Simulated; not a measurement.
Ideal-gas functions of H₄NPSi, SMILES `N1[SiH2]P1` at 600 K and 1 bar, from a frequency run at PBE0-D4/def2-TZVP.

Molar mass 77.1 g/mol, point group C1 (symmetry number 1), electronic degeneracy 1, moments of inertia 30.676, 84.56, 104.702 u Å². Harmonic wavenumbers (cm⁻¹, unscaled): 355, 488, 512, 589, 636, 688, 728, 888, 908, 979, 1042, 2236, 2257, 2264, 3645.

Use S(trans) = R[1.5 ln M + 2.5 ln T − 1.1517]; rotational temperatures θ = 24.2544 K / I; S(rot) = R[ln(√π/σ · √(T³/θAθBθC)) + 1.5]; for each mode x = 1.438777 ν̃/T, S = R[x/(eˣ − 1) − ln(1 − e⁻ˣ)] and H = RT x/(eˣ − 1); 1 cm⁻¹ = 0.0119627 kJ/mol; R = 8.31446 J/(mol·K).

**Question.** By hand: the entropy, in J/(mol·K).

**Answer.** Translation 177.6. Rotation: θ = 0.7907, 0.2868, 0.2317 K, giving 109.3. Vibration, mode by mode: 9.90, 7.47, 7.11, 6.10, 5.57, 5.03, 4.66, 3.44, 3.31, 2.90, 2.57, 0.25, 0.24, 0.24, 0.01, in all 58.8. Electronic 0.0. Sum 345.7 J/(mol·K).

**Question.** By hand: H − E and G − E in kJ/mol, counted from the electronic energy.

**Answer.** Zero-point energy ½ × 18215 × 0.0119627 = 109.0; thermal vibration 22.1; translation, rotation and pV give 4 RT = 20.0. H − E = 151.1 kJ/mol, and G − E = 151.1 − 600 × 345.7/1000 = -56.3 kJ/mol.

Vibration gives 17 % of the entropy. The sum counts one conformer and one mirror image; others add a mixing term.

Wall-clock times of runs on this molecule (7 atoms): PBE0-D4/def2-TZVP relaxation, 16 s; PBE0-D4/def2-TZVP vibrational analysis, 56 s. They ran on 2 threads of Arm Neoverse V1. The hosts were shared, and the program was a development build.
